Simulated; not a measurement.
# NClO2+ (doublet): energies up the ladder

The task, for NClO2+ (doublet): energies up the ladder. Charge +1. Spin multiplicity 2.

Program: an electronic-structure code. Level of theory: the levels named in each step. These are calculated values, not measurements.

### 1 The structure to begin with

Bond lengths: O1–N2 1.164 Å, N2–O3 1.164 Å, N2–Cl4 1.894 Å. Angles: O1–N2–O3 134.4°, O1–N2–Cl4 112.8°, O3–N2–Cl4 112.8°.

As a file:

```xyz
4

O    -0.9557    1.2011   -0.0065
N    -0.6421    0.0805   -0.0003
O    -1.2227   -0.9279    0.0053
Cl    1.2367   -0.1557    0.0007
```

### 2 A rough first relaxation, PBE-D4/def2-SVP

input.yaml reads:

```yaml
crystal:
  periodic: [false, false, false]
  atoms:
    - { symbol: O, position_ang: [-0.9557, 1.20109, -0.00654] }
    - { symbol: "N", position_ang: [-0.64207, 0.08052, -0.00033] }
    - { symbol: O, position_ang: [-1.22268, -0.92793, 0.00531] }
    - { symbol: Cl, position_ang: [1.23667, -0.15565, 0.0007] }
magnetization:
  spin_polarized: true
  initial_magnetization: 1
total_charge: 1
basis:
  gaussian: { orbitals: def2-SVP }
hamiltonian:
  xc: pbe
  dispersion: d4
relax:
  f_tol: 0.03
  max_steps: 200
```

Run with:

```sh
$ dft run input.yaml --threads 4 --pin off --max-ram 10240MiB --backend cpu --events-out ev --progress --plain --runs-dir out
```

The program printed (excerpt; [...] marks lines left out):

```text
Warning: RAYON_NUM_THREADS=4 ignored (pool sized by the plan → 4); use --threads N
[...]
Functional definition: PBE
[...]
653 factors; their error is unknown
[...]
mean field -18073.25641949 eV, -664.1799229229 hartree, gradient 4.6e-6 eV, S^2 0.751857; 6 other end points of the search recorded, 0 dependent functions left out
[...]
reference -18073.25643468 eV, -664.1799234813 hartree; 20, 19 occupied and 40, 41 virtual orbitals, 653 factors
relax step   1: F+E_penalty+E_count = -18073.31574501 eV  Δ(F+E_penalty+E_count) = +0.000e0 eV  max|allowed force component| = 2.399e0 eV/Å  Δτ_max = 0.0000 Å  (149 SCF iters, accepted)
[...]
relax step   7: F+E_penalty+E_count = -18073.96412657 eV  Δ(F+E_penalty+E_count) = -7.244e-2 eV  max|allowed force component| = 2.188e-1 eV/Å  Δτ_max = 0.0802 Å  (95 SCF iters, accepted)
[...]
relax step   8: F+E_penalty+E_count = -18073.96557984 eV  Δ(F+E_penalty+E_count) = -1.453e-3 eV  max|allowed force component| = 1.952e-2 eV/Å  Δτ_max = 0.0243 Å  (47 SCF iters, accepted)
653 factors; their error is unknown
[...]
mean field -18073.91191667 eV, -664.2040120000 hartree, gradient 9.9e-6 eV, S^2 0.757163; 10 other end points of the search recorded, 0 dependent functions left out
[...]
reference -18073.91193316 eV, -664.2040126061 hartree; 20, 19 occupied and 40, 41 virtual orbitals, 653 factors
Total energy: -18073.96559633 eV, -664.2059846913 hartree
Atom 0 at    -1.012429     1.265776    -0.008173 Å, force     0.011499    -0.019518    -0.000864 eV/Å
Atom 1 at    -0.967146     0.121242    -0.001694 Å, force    -0.011866     0.001151     0.002102 eV/Å
Atom 2 at    -1.294010    -0.976565     0.004299 Å, force     0.015991     0.016377    -0.001063 eV/Å
Atom 3 at     1.689805    -0.212423     0.004708 Å, force    -0.015624     0.001990    -0.000175 eV/Å
Dipole moment:    -0.519120     0.065196    -0.001264 e Å
```

Run time: 9.7 s. Hardware: 4 threads of Intel Xeon Platinum 8223CL at 3.00GHz (Skylake/Cascade Lake), shared host; peak memory 0.16 GiB.

Relaxation path:

| step | energy from step 1 (eV) | largest force component (eV/Å) |
| --- | --- | --- |
| 1 | 0.0000 | 2.3990 |
| 2 | -0.0730 | 0.8004 |
| 3 | -0.1029 | 1.4789 |
| 4 | -0.3238 | 3.3198 |
| 5 | -0.5759 | 1.5283 |
| 6 | 0.1653 | 9.5121 |
| 7 | -0.6484 | 0.2188 |
| 8 | -0.6498 | 0.0195 |

Step 1 is the start. Step 6 was tried and not accepted.

Before: Bond lengths: O1–N2 1.164 Å, N2–O3 1.164 Å, N2–Cl4 1.894 Å. Angles: O1–N2–O3 134.4°, O1–N2–Cl4 112.8°, O3–N2–Cl4 112.8°.

After: Bond lengths: O1–N2 1.145 Å, N2–O3 1.145 Å. Angles: O1–N2–O3 161.2°.

### 3 Relaxation, PBE0-D4/def2-TZVPP

input.yaml reads:

```yaml
crystal:
  periodic: [false, false, false]
  atoms:
    - { symbol: O, position_ang: [-1.01242943, 1.26577552, -0.0081732] }
    - { symbol: "N", position_ang: [-0.96714561, 0.1212424, -0.00169353] }
    - { symbol: O, position_ang: [-1.29400979, -0.97656484, 0.00429856] }
    - { symbol: Cl, position_ang: [1.68980483, -0.21242308, 0.00470817] }
magnetization:
  spin_polarized: true
  initial_magnetization: 1
total_charge: 1
basis:
  gaussian: { orbitals: def2-TZVPP }
hamiltonian:
  xc: pbe0
  dispersion: d4
relax:
  f_tol: 0.002
  max_steps: 150
```

Run with:

```sh
$ dft run input.yaml --threads 4 --pin off --max-ram 10240MiB --backend cpu --events-out ev --progress --plain --runs-dir out
```

The program printed (excerpt; [...] marks lines left out):

```text
Warning: RAYON_NUM_THREADS=4 ignored (pool sized by the plan → 4); use --threads N
[...]
Functional definition: PBE0
[...]
782 factors; their error is unknown
[...]
mean field -18084.65973708 eV, -664.5989871150 hartree, gradient 5.2e-8 eV, S^2 0.757288; 5 other end points of the search recorded, 0 dependent functions left out
[...]
reference -18084.65975437 eV, -664.5989877503 hartree; 20, 19 occupied and 115, 116 virtual orbitals, 782 factors
relax step   1: F+E_penalty+E_count = -18084.70475039 eV  Δ(F+E_penalty+E_count) = +0.000e0 eV  max|allowed force component| = 2.920e0 eV/Å  Δτ_max = 0.0000 Å  (288 SCF iters, accepted)
[...]
relax step   3: F+E_penalty+E_count = -18084.78864188 eV  Δ(F+E_penalty+E_count) = +5.762e-3 eV  max|allowed force component| = 1.048e0 eV/Å  Δτ_max = 0.0425 Å  (55 SCF iters, rejected (line search))
[...]
relax step  10: F+E_penalty+E_count = -18084.90198261 eV  Δ(F+E_penalty+E_count) = -1.194e-5 eV  max|allowed force component| = 6.311e-4 eV/Å  Δτ_max = 0.0011 Å  (61 SCF iters, accepted)
782 factors; their error is unknown
[...]
mean field -18084.86006997 eV, -664.6063492131 hartree, gradient 4.7e-6 eV, S^2 0.754235; 5 other end points of the search recorded, 0 dependent functions left out
[...]
reference -18084.86008819 eV, -664.6063498826 hartree; 20, 19 occupied and 115, 116 virtual orbitals, 782 factors
Total energy: -18084.90200082 eV, -664.6078901434 hartree
Atom 0 at    -1.034199     1.247909    -0.009408 Å, force    -0.000168    -0.000567     0.000239 eV/Å
Atom 1 at    -1.150844     0.144299    -0.003170 Å, force     0.000123    -0.000058    -0.000475 eV/Å
Atom 2 at    -1.310714    -0.953885     0.002838 Å, force    -0.000021     0.000631     0.000232 eV/Å
Atom 3 at     1.911977    -0.240293     0.008880 Å, force     0.000065    -0.000007     0.000004 eV/Å
Dipole moment:    -1.071534     0.134550    -0.004214 e Å
```

Wall time 61 s (4 threads of Intel Xeon Platinum 8223CL at 3.00GHz (Skylake/Cascade Lake), shared host); peak memory 0.42 GiB.

Relaxation path:

```csv
step,E - E(step 1) (eV),largest force component (eV/Å)
1,0.0000,2.9204
2,-0.0897,1.1998
3,-0.0839,1.0477
4,-0.1011,1.1478
5,-0.1467,0.8687
6,-0.1959,0.2006
7,-0.1966,0.0707
8,-0.1970,0.0706
9,-0.1972,0.0164
10,-0.1972,0.0006
```

Step 1 is the start. Step 3 was tried and not accepted.

Before: Bond lengths: O1–N2 1.145 Å, N2–O3 1.145 Å. Angles: O1–N2–O3 161.2°.

After: Bond lengths: O1–N2 1.110 Å, N2–O3 1.110 Å. Angles: O1–N2–O3 177.8°.

### 4 Frequencies, PBE0-D4/def2-TZVPP

input.yaml reads:

```yaml
crystal:
  periodic: [false, false, false]
  atoms:
    - { symbol: O, position_ang: [-1.03419932, 1.24790907, -0.00940827] }
    - { symbol: "N", position_ang: [-1.15084427, 0.14429861, -0.00316974] }
    - { symbol: O, position_ang: [-1.31071367, -0.95388507, 0.00283796] }
    - { symbol: Cl, position_ang: [1.91197726, -0.24029261, 0.00888005] }
magnetization:
  spin_polarized: true
  initial_magnetization: 1
total_charge: 1
basis:
  gaussian: { orbitals: def2-TZVPP }
hamiltonian:
  xc: pbe0
  dispersion: d4
phonons: {}
```

Run with:

```sh
$ dft run input.yaml --threads 4 --pin off --max-ram 10240MiB --backend cpu --events-out ev --progress --plain --runs-dir out
```

The program printed (excerpt; [...] marks lines left out):

```text
Warning: RAYON_NUM_THREADS=4 ignored (pool sized by the plan → 4); use --threads N
[...]
[... 1 set-up line as earlier in the session ...]
[...]
782 factors; their error is unknown
[...]
mean field -18084.86006997 eV, -664.6063492131 hartree, gradient 1.7e-9 eV, S^2 0.754235; 4 other end points of the search recorded, 0 dependent functions left out
[...]
reference -18084.86008819 eV, -664.6063498826 hartree; 20, 19 occupied and 115, 116 virtual orbitals, 782 factors
[...]
782 factors; their error is unknown
[...]
mean field -18084.86004452 eV, -664.6063482778 hartree, gradient 1.4e-6 eV, S^2 0.754232; 0 other end points of the search recorded, 0 dependent functions left out
[...]
reference -18084.86006274 eV, -664.6063489473 hartree; 20, 19 occupied and 115, 116 virtual orbitals, 782 factors
[...]
782 factors; their error is unknown
[...]
reference -18084.86008833 eV, -664.6063498876 hartree; 20, 19 occupied and 115, 116 virtual orbitals, 782 factors
[...]
782 factors; their error is unknown
mean field -18084.86006986 eV, -664.6063492088 hartree, gradient 1.0e-6 eV, S^2 0.754235; 0 other end points of the search recorded, 0 dependent functions left out
[...]
reference -18084.86008807 eV, -664.6063498782 hartree; 20, 19 occupied and 115, 116 virtual orbitals, 782 factors
Total energy: -18084.90200082 eV, -664.6078901434 hartree
Atom 0 at    -1.034199     1.247909    -0.009408 Å, force    -0.000168    -0.000568     0.000239 eV/Å
Atom 1 at    -1.150844     0.144299    -0.003170 Å, force     0.000123    -0.000057    -0.000475 eV/Å
Atom 2 at    -1.310714    -0.953885     0.002838 Å, force    -0.000021     0.000632     0.000232 eV/Å
Atom 3 at     1.911977    -0.240293     0.008880 Å, force     0.000065    -0.000007     0.000004 eV/Å
Dipole moment:    -1.071534     0.134550    -0.004214 e Å
Vibrations: 100.49 103.71 578.15 662.01 1490.39 2521.73 cm⁻¹, zero-point energy 0.338259 eV
```

It took 34 s on 4 threads of Intel Xeon Platinum 8223CL at 3.00GHz (Skylake/Cascade Lake), shared host; peak memory 0.41 GiB.

Harmonic frequencies (cm⁻¹; negative: imaginary): 100, 104, 578, 662, 1490, 2522.

### 5 Single point, PBE-D4/def2-TZVPP

input.yaml, as its differences from that of step 4:

```diff
@@ -14,4 +14,3 @@
 hamiltonian:
-  xc: pbe0
+  xc: pbe
   dispersion: d4
-phonons: {}
```

Run with:

```sh
$ dft run input.yaml --threads 4 --pin off --max-ram 10240MiB --backend cpu --events-out ev --progress --plain --runs-dir out
```

The program printed (excerpt; [...] marks lines left out):

```text
Warning: RAYON_NUM_THREADS=4 ignored (pool sized by the plan → 4); use --threads N
[...]
[... 1 set-up line as earlier in the session ...]
[...]
751 factors; their error is unknown
[...]
mean field -18084.70812378 eV, -664.6007652936 hartree, gradient 3.1e-6 eV, S^2 0.753456; 7 other end points of the search recorded, 0 dependent functions left out
reference -18084.70814802 eV, -664.6007661841 hartree; 20, 19 occupied and 115, 116 virtual orbitals, 751 factors
Total energy: -18084.75732179 eV, -664.6025732872 hartree
```

Wall time 7.6 s (4 threads of Intel Xeon Platinum 8223CL at 3.00GHz (Skylake/Cascade Lake), shared host); peak memory 0.28 GiB.

### 6 Single point, r2SCAN-D4/def2-TZVPP

input.yaml, as its differences from that of step 5:

```diff
@@ -14,3 +14,3 @@
 hamiltonian:
-  xc: pbe
+  xc: r2scan
   dispersion: d4
```

Run with:

```sh
$ dft run input.yaml --threads 4 --pin off --max-ram 10240MiB --backend cpu --events-out ev --progress --plain --runs-dir out
```

The program printed (excerpt; [...] marks lines left out):

```text
Warning: RAYON_NUM_THREADS=4 ignored (pool sized by the plan → 4); use --threads N
[...]
Functional definition: r2SCAN
[...]
751 factors; their error is unknown
[...]
mean field -18091.55914834 eV, -664.8525358022 hartree, gradient 1.3e-6 eV, S^2 0.756128; 6 other end points of the search recorded, 0 dependent functions left out
reference -18091.55915527 eV, -664.8525360570 hartree; 20, 19 occupied and 115, 116 virtual orbitals, 751 factors
Total energy: -18091.57164640 eV, -664.8529950974 hartree
```

Run time: 21 s. Hardware: 4 threads of Intel Xeon Platinum 8223CL at 3.00GHz (Skylake/Cascade Lake), shared host; peak memory 0.33 GiB.

### 7 Single point, B3LYP-D4/def2-TZVPP

input.yaml, as its differences from that of step 6:

```diff
@@ -14,3 +14,3 @@
 hamiltonian:
-  xc: r2scan
+  xc: { name: B3LYP }
   dispersion: d4
```

Run with:

```sh
$ dft run input.yaml --threads 4 --pin off --max-ram 10240MiB --backend cpu --events-out ev --progress --plain --runs-dir out
```

The program printed:

```text
Warning: RAYON_NUM_THREADS=4 ignored (pool sized by the plan → 4); use --threads N
Engine: dft, x86_64-unknown-linux-gnu
Functional definition: B3LYP
  parameter a0 = 0.2
  parameter ax = 0.72
  parameter ac = 0.81
  exchange = (1 - a0 - ax)*slater_x + ax*b88_x + a0*exact_x
  correlation = (1 - ac)*vwn_rpa_c + ac*lyp_c
770 factors; their error is unknown
mean field evaluation 1: about -18091.6259 eV, gradient 3.5e1 eV
mean field evaluation 2: about -18087.8781 eV, gradient 5.0e1 eV
mean field evaluation 4: about -18095.0487 eV, gradient 7.5e-1 eV
mean field evaluation 8: about -18095.1018 eV, gradient 2.0e-1 eV
mean field evaluation 16: about -18095.1019 eV, gradient 2.8e-5 eV
mean field evaluation 32: about -18095.1018 eV, gradient 1.3e-2 eV
mean field -18095.10193113 eV, -664.9827306683 hartree, gradient 6.6e-6 eV, S^2 0.753334; 4 other end points of the search recorded, 0 dependent functions left out
reference -18095.10212247 eV, -664.9827376999 hartree; 20, 19 occupied and 115, 116 virtual orbitals, 770 factors
Total energy: -18095.18096162 eV, -664.9856349854 hartree
```

It took 4.1 s on 4 threads of Intel Xeon Platinum 8223CL at 3.00GHz (Skylake/Cascade Lake), shared host; peak memory 0.4 GiB.

(Part 1 of 2 ends here.)
